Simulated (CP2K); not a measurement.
# C2H3Cl2F (1,1-dichloro-1-fluoroethane): PM3

What is the energy change on altering one bond length of C2H3Cl2F (1,1-dichloro-1-fluoroethane) at PM3? 

The results are computed with CP2K 2026.2.

9 further runs of the same task are left out: 7 that didn't finish, 2 set aside as unsound or not needed.

**1. The molecule**

C2H3Cl2F has 8 atoms, charge 0, and is taken as a singlet. SMILES: `CC(F)(Cl)Cl`. The shape is that of a PBE0-D4/def2-TZVP optimisation.

Bond lengths: C1–C2 1.501 Å, C2–F3 1.349 Å, C2–Cl4 1.777 Å, C2–Cl5 1.776 Å, C1–H6 1.091 Å, C1–H7 1.091 Å, C1–H8 1.087 Å. Some angles: C1–C2–F3 110.1°, C1–C2–Cl4 111.1°, C1–C2–Cl5 111.1°, F3–C2–Cl4 107.6°, F3–C2–Cl5 107.6°, Cl4–C2–Cl5 109.3°, C2–C1–H6 108.9°, C2–C1–H7 108.9°, C2–C1–H8 110.2°, H6–C1–H7 109.7°.

**2. The energy at PM3**

Contents of molecule.pdb:

```
HETATM    1 C    MOL A   1      -0.134  -0.506   0.646  1.00  0.00           C
HETATM    2 C    MOL A   1       0.199   0.391  -0.511  1.00  0.00           C
HETATM    3 F    MOL A   1       1.524   0.643  -0.537  1.00  0.00           F
HETATM    4 Cl   MOL A   1      -0.232  -0.373  -2.056  1.00  0.00          CL
HETATM    5 Cl   MOL A   1      -0.641   1.950  -0.373  1.00  0.00          CL
HETATM    6 H    MOL A   1       0.163  -0.012   1.572  1.00  0.00           H
HETATM    7 H    MOL A   1       0.415  -1.442   0.536  1.00  0.00           H
HETATM    8 H    MOL A   1      -1.202  -0.709   0.668  1.00  0.00           H
END
```

Contents of calc.inp:

```
&GLOBAL
   PROJECT calc
   RUN_TYPE ENERGY
   PRINT_LEVEL MEDIUM
&END GLOBAL

&FORCE_EVAL
   METHOD QS
   &DFT
      CHARGE 0
      MULTIPLICITY 1
      ! Quickstep
      &QS
         METHOD PM3
         EPS_DEFAULT 1.0E-10
         &SE
            &COULOMB
               CUTOFF [angstrom] 50
               RC_RANGE [angstrom] 0
            &END COULOMB
            &EXCHANGE
               CUTOFF [angstrom] 50
               RC_RANGE [angstrom] 0
            &END EXCHANGE
         &END SE
      &END QS
      &POISSON
         PERIODIC NONE
         POISSON_SOLVER ANALYTIC
      &END POISSON
      ! self-consistent field
      &SCF
         SCF_GUESS ATOMIC
         EPS_SCF 1.0E-06
         MAX_SCF 100
         &DIAGONALIZATION
            ALGORITHM STANDARD
         &END DIAGONALIZATION
         &MIXING
            METHOD DIRECT_P_MIXING
            ALPHA 0.4
         &END MIXING
      &END SCF
      &PRINT
         &MOMENTS
            PERIODIC F
            REFERENCE COM
            MAX_MOMENT 1
         &END MOMENTS
         &MO ON
            ENERGIES T
            OCCUPATION_NUMBERS T
            NDIGITS 6
            &EACH
               QS_SCF 0
            &END EACH
            ADD_LAST NUMERIC
         &END MO
         &HIRSHFELD OFF
         &END HIRSHFELD
      &END PRINT
   &END DFT
   ! structure
   &SUBSYS
      ! vacuum box
      &CELL
         ABC [angstrom] 14.7 15.4 15.6
         PERIODIC NONE
      &END CELL
      &TOPOLOGY
         COORD_FILE_NAME molecule.pdb
         COORD_FILE_FORMAT PDB
         CONN_FILE_FORMAT OFF
         &CENTER_COORDINATES
         &END CENTER_COORDINATES
      &END TOPOLOGY
   &END SUBSYS
&END FORCE_EVAL
```

On the command line:

```bash
$ OMP_NUM_THREADS=1 cp2k.psmp -i calc.inp > calc.out 2>&1
```

Output:

```text
CP2K| version string:                                       CP2K version 2026.2
[...]
 GLOBAL| Method name                                                        CP2K
[...]
 GLOBAL| Run type                                                         ENERGY
[...]
                             - Atoms:                                          8
[...]
                             - Spherical basis functions:                     23
[...]
 Number of electrons:                                                         32
[...]
     1 P_Mix/Diag. 0.40E+00    0.0     0.81661774       -44.5285921808 -4.45E+01
[...]
    18 DIIS/Diag.  0.13E-06    0.0     0.00000028       -49.8903104981 -5.76E-12
  *** SCF run converged in    18 steps ***
  Core-core repulsion energy [eV]:                           2406.46917891698331
  Core Hamiltonian energy [eV]:                             -2135.89652502863328
  Two-electron integral energy [eV]:                        -3256.31408714895178
  Electronic energy [eV]:                                   -3764.05356860310940
  Total energy [eV]:                                        -1357.58438968612609
  Atomic reference energy [eV]:                              1354.51931194167150
  Heat of formation [kcal/mol]:                               -70.68237753463603
[...]
 SE_DIPOLE| Moment [Debye]          0.76095513       0.94946660      -1.12813190
 SE_DIPOLE| Derivative [a.u.]       0.00000000       0.00000000       0.00000000
 ENERGY| Total FORCE_EVAL ( QS ) energy [hartree]            -49.890310498083338
[...]
```

Wall time 0.22 s (1 thread of Arm Neoverse V2, shared host).

**3. The distorted shape, same level**

Contents of molecule.pdb:

```
HETATM    1 C    MOL A   1       0.875  -2.377   0.480  1.00  0.00           C
HETATM    2 C    MOL A   1       1.208  -1.479  -0.677  1.00  0.00           C
HETATM    3 F    MOL A   1       2.532  -1.228  -0.703  1.00  0.00           F
HETATM    4 Cl   MOL A   1       0.776  -2.243  -2.222  1.00  0.00          CL
HETATM    5 Cl   MOL A   1      -0.641   1.950  -0.373  1.00  0.00          CL
HETATM    6 H    MOL A   1       1.172  -1.883   1.406  1.00  0.00           H
HETATM    7 H    MOL A   1       1.424  -3.313   0.370  1.00  0.00           H
HETATM    8 H    MOL A   1      -0.193  -2.580   0.502  1.00  0.00           H
END
```

Contents of calc.inp:

```
&GLOBAL
 PROJECT_NAME calc
 RUN_TYPE ENERGY
 PRINT_LEVEL MEDIUM
&END GLOBAL

&FORCE_EVAL
 METHOD QS
 &DFT
  &QS
   METHOD PM3
   EPS_DEFAULT 1.0E-10
   &SE
    &COULOMB
     CUTOFF [angstrom] 50
     RC_RANGE [angstrom] 0
    &END COULOMB
    &EXCHANGE
     CUTOFF [angstrom] 50
     RC_RANGE [angstrom] 0
    &END EXCHANGE
   &END SE
  &END QS
  &POISSON
   PERIODIC NONE
   POISSON_SOLVER ANALYTIC
  &END POISSON
  &SCF
   SCF_GUESS ATOMIC
   EPS_SCF 1.0E-06
   MAX_SCF 100
   &DIAGONALIZATION
    ALGORITHM STANDARD
   &END DIAGONALIZATION
   &MIXING
    METHOD DIRECT_P_MIXING
    ALPHA 0.4
   &END MIXING
  &END SCF
  &PRINT
   &MOMENTS
    PERIODIC F
    REFERENCE COM
    MAX_MOMENT 1
   &END MOMENTS
   &MO ON
    ENERGIES T
    OCCUPATION_NUMBERS T
    NDIGITS 6
    &EACH
     QS_SCF 0
    &END EACH
    ADD_LAST NUMERIC
   &END MO
   &HIRSHFELD OFF
   &END HIRSHFELD
  &END PRINT
 &END DFT
 &SUBSYS
  &CELL
   ABC 15.2 17.3 15.6
   PERIODIC NONE
  &END CELL
  &TOPOLOGY
   COORD_FILE_NAME molecule.pdb
   COORD_FILE_FORMAT PDB
   CONN_FILE_FORMAT OFF
   &CENTER_COORDINATES
   &END CENTER_COORDINATES
  &END TOPOLOGY
 &END SUBSYS
&END FORCE_EVAL
```

On the command line:

```bash
$ OMP_NUM_THREADS=1 cp2k.psmp calc.inp > calc.out
```

Output:

```text
CP2K| version string:                                       CP2K version 2026.2
[...]
 GLOBAL| Method name                                                        CP2K
[...]
 GLOBAL| Run type                                                         ENERGY
[...]
                             - Atoms:                                          8
[...]
                             - Spherical basis functions:                     23
[...]
 Number of electrons:                                                         32
[...]
     1 P_Mix/Diag. 0.40E+00    0.0     0.81779738       -44.6845532024 -4.47E+01
[...]
    31 DIIS/Diag.  0.12E-06    0.0     0.00000014       -49.6994310106 -6.04E-13
  *** SCF run converged in    31 steps ***
  Core-core repulsion energy [eV]:                           2031.21899376760280
  Core Hamiltonian energy [eV]:                             -2130.59495245087146
  Two-electron integral energy [eV]:                        -2506.02867199723460
  Electronic energy [eV]:                                   -3383.60928844948876
  Total energy [eV]:                                        -1352.39029468188619
  Atomic reference energy [eV]:                              1354.51931194167150
  Heat of formation [kcal/mol]:                                49.09630824410660
[...]
 SE_DIPOLE| Moment [Debye]         -1.81279943       6.35699817      -0.07953658
 SE_DIPOLE| Derivative [a.u.]       0.00000000       0.00000000       0.00000000
 ENERGY| Total FORCE_EVAL ( QS ) energy [hartree]            -49.699431010600442
[...]
```

Run time: 0.24 s. Hardware: 1 thread of Arm Neoverse V2, shared host.

**4. Results**

At PM3:

| quantity | value |
| --- | --- |
| first shape: total energy | -49.89031 Eh |
| first shape: dipole moment | 1.66 D |
| first shape: HOMO energy | -10.95 eV |
| first shape: heat of formation | -70.7 kcal/mol |
| distorted shape: total energy | -49.69943 Eh |
| distorted shape: dipole moment | 6.61 D |
| distorted shape: HOMO energy | -8.40 eV |
| distorted shape: heat of formation | 49.1 kcal/mol |
| energy change with the C2–Cl5 bond stretched from 1.776 to 3.908 Å | 5.194 eV |

One bond (distorted shape) is far stretched, which a spin-restricted single reference describes badly. With the C2–Cl5 bond stretched from 1.776 to 3.908 Å the energy rises by 5.19 eV (120 kcal/mol). The first shape isn't relaxed at this level, so the change isn't measured from a minimum. A restricted reference can't describe the breaking bond well at this length.
